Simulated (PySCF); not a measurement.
**doublet C3H3N− at 6 levels**

We compute a comparison of 6 runs (UHF/STO-3G, UHF/3-21G, UB3LYP/6-31G*, U-wB97M-V/def2-SVPD, UB2PLYP/def2-SVPD, USCS-MP2/def2-SVPD) of doublet C3H3N−. Input form: a Python script.

The calculation is run with PySCF 2.14.0.

1 further run of the same task is left out (set aside as unsound or not needed).

## (1) The structure to begin with

C3H3N−: 7 atoms, total charge -1, spin state doublet. As SMILES of the parent species, `[H]/N=C/C#C`. Geometry: relaxed at GFN2-xTB. That shape belongs to the parent species and isn't relaxed for this state.

Bond lengths: N2–C3 1.259 Å, C3–C4 1.417 Å, C4–C5 1.201 Å, H1–N2 1.018 Å, C3–H6 1.102 Å, C5–H7 1.050 Å. Angles: N2–C3–C4 120.9°, C3–C4–C5 177.6°, N2–C3–H6 125.8°, C4–C3–H6 113.3°, H1–N2–C3 115.4°, C4–C5–H7 179.2°.

## (2) A single-point energy at UHF/STO-3G (run 1)

run.py reads:

```python
from pyscf import gto, scf

mol = gto.M(
    atom='''
H        0.783940      -2.067320       1.200570
N        0.112220      -1.500030       0.688220
C        0.514480      -0.352890       0.359800
C       -0.324330       0.534880      -0.357990
C       -0.997770       1.319980      -0.968440
H        1.507820       0.069130       0.581950
H       -1.596370       1.996260      -1.504120
''',
    spin=1,
    charge=-1,
    max_memory=1860,
    basis='sto-3g',
    verbose=4,
)

calc0 = scf.UHF(mol)
calc0.conv_tol = 1e-10
calc0.kernel()
if not calc0.converged:
    calc0 = calc0.newton().run(calc0.mo_coeff, calc0.mo_occ)

e_final = calc0.e_tot
print('Final energy', e_final)
```

Run with:

```
$ OMP_NUM_THREADS=1 python run.py
```

The log of the run:

```text
PySCF version 2.14.0

[... 119 lines left out ...]
converged SCF energy = -167.348072783043  <S^2> = 0.87510698  2S+1 = 2.1214212
Final energy -167.34807278304314
```

Run time: 0.77 s. Hardware: 1 thread of Arm Neoverse V1, shared host; peak memory 0.099 GiB.

## (3) A single-point energy at UHF/3-21G (run 2)

run.py reads:

```python
from pyscf import gto

molecule = gto.Mole()
molecule.atom = [
    ('H', (0.783940, -2.067320, 1.200570)),
    ('N', (0.112220, -1.500030, 0.688220)),
    ('C', (0.514480, -0.352890, 0.359800)),
    ('C', (-0.324330, 0.534880, -0.357990)),
    ('C', (-0.997770, 1.319980, -0.968440)),
    ('H', (1.507820, 0.069130, 0.581950)),
    ('H', (-1.596370, 1.996260, -1.504120)),
]
molecule.basis = '3-21g'
molecule.spin = 1
molecule.verbose = 4
molecule.charge = -1
molecule.max_memory = 1860
molecule.build()

mf = molecule.UHF()
mf.conv_tol = 1e-10
mf.kernel()
if not mf.converged:
    mf = mf.newton().run(mf.mo_coeff, mf.mo_occ)

e_final = mf.e_tot
print('Final energy', e_final)
```

Run with:

```
$ OMP_NUM_THREADS=1 python run.py
```

The log of the run:

```text
PySCF version 2.14.0

[... 123 lines left out ...]
converged SCF energy = -168.668509615958  <S^2> = 0.816034  2S+1 = 2.0649784
Final energy -168.6685096159579
```

It took 1 s on 1 thread of Arm Neoverse V1, shared host; peak memory 0.12 GiB.

Run 3 isn't shown in full; the table further down has it.

## (4) The energy at U-wB97M-V/def2-SVPD (run 4)

job.py reads:

```python
from pyscf import gto, dft

molecule = gto.Mole()
molecule.atom = '''
H    0.783940  -2.067320   1.200570
N    0.112220  -1.500030   0.688220
C    0.514480  -0.352890   0.359800
C   -0.324330   0.534880  -0.357990
C   -0.997770   1.319980  -0.968440
H    1.507820   0.069130   0.581950
H   -1.596370   1.996260  -1.504120
'''
molecule.max_memory = 1860
molecule.spin = 1
molecule.charge = -1
molecule.basis = 'def2-svpd'
molecule.verbose = 3
molecule.build()

mf = dft.UKS(molecule, xc='wb97m-v')
mf.grids.level = 5
mf.nlcgrids.level = 1
mf.conv_tol = 1e-10
mf.kernel()
if not mf.converged:
    mf = mf.newton().run(mf.mo_coeff, mf.mo_occ)

energy = mf.e_tot
print('Final energy', energy)
```

Run with:

```
$ OMP_NUM_THREADS=1 python job.py
```

The log of the run:

```text
WARN: HOMO -0.0720927563320859 >= LUMO -0.0720927563320841

converged SCF energy = -170.55864515767  <S^2> = 0.75966889  2S+1 = 2.0096456
Final energy -170.55864515766987
```

It took 2.9 min on 1 thread of Arm Neoverse V1, shared host; peak memory 0.6 GiB.

Run 5 isn't shown in full; the table further down has it.

## (5) The energy at USCS-MP2/def2-SVPD (run 6)

input.py reads:

```python
from pyscf import gto, scf, mp

mol = gto.M(
    atom='''
H      0.783940    -2.067320     1.200570
N      0.112220    -1.500030     0.688220
C      0.514480    -0.352890     0.359800
C     -0.324330     0.534880    -0.357990
C     -0.997770     1.319980    -0.968440
H      1.507820     0.069130     0.581950
H     -1.596370     1.996260    -1.504120
''',
    max_memory=1860,
    spin=1,
    charge=-1,
    basis='def2-svpd',
    verbose=4,
)

mf = scf.UHF(mol)
mf.conv_tol = 1e-10
mf.kernel()
if not mf.converged:
    mf = mf.newton().run(mf.mo_coeff, mf.mo_occ)

pt = mp.MP2(mf, frozen=4).run()
etot = mf.e_tot + 1.2 * pt.e_corr_os + pt.e_corr_ss / 3
print('E = %.10f Eh' % etot)
```

Run with:

```
$ OMP_NUM_THREADS=1 python input.py
```

The log of the run:

```text
PySCF version 2.14.0

[... 127 lines left out ...]
converged SCF energy = -169.53119716157  <S^2> = 0.81471617  2S+1 = 2.0637017
[... 1 line left out ...]
******** <class 'pyscf.mp.ump2.UMP2'> ********
nocc = (np.int64(11), np.int64(10)), nmo = (100, 100)
frozen orbitals 4
E(UMP2) = -170.101365028767  E_corr = -0.570167867196652
E(SCS-UMP2) = -170.08492613622  E_corr = -0.553728974650125
E_corr(same-spin) = -0.150545153060604
E_corr(oppo-spin) = -0.419622714136048
E = -170.0849261362 Eh
```

Wall time 6.6 s (1 thread of Arm Neoverse V1, shared host); peak memory 0.28 GiB.

## (6) Overview of the runs

```
run                                level  integration grid  nlc grid  energy (Eh)  HOMO energy (eV)  LUMO energy (eV)   ⟨S²⟩  wall time
  1                           UHF/STO-3G                 –         –  -167.348073              4.42             16.87  0.875     0.77 s
  2                            UHF/3-21G                 –         –  -168.668510              1.12             11.47  0.816        1 s
  3  UB3LYP/6-31G* (spherical functions)                 5         –  -170.715805              3.87              6.50  0.756       23 s
  4                  U-wB97M-V/def2-SVPD                 5         1  -170.558645              0.73              5.82  0.760    2.9 min
  5                    UB2PLYP/def2-SVPD                 5         –  -170.453107              1.81              5.61  0.769       52 s
  6                   USCS-MP2/def2-SVPD                 –         –  -170.084926              0.22              6.61  0.815      6.6 s
```

## (7) Outcome

| quantity | value |
| --- | --- |
| run 6: total energy | -170.08493 Eh |
| run 6: HOMO energy (Hartree–Fock orbitals) (highest over α and β) | 0.22 eV |
| run 6: LUMO energy (Hartree–Fock orbitals) (lowest over α and β) | 6.61 eV |
| run 6: correlation energy (4 core orbitals frozen) | -553.7 mEh |
| run 6: ⟨S²⟩ of the reference determinant | 0.815 |

Totals of different functionals can't be ranked against each other. In all runs the HOMO lies above zero, from self-interaction, a short basis or an electron that isn't bound. In run 1 the basis is minimal, so the values are rough. Spin contamination of the reference: run 1 ⟨S²⟩ = 0.88. All runs together took 4.3 min, the longest 2.9 min.
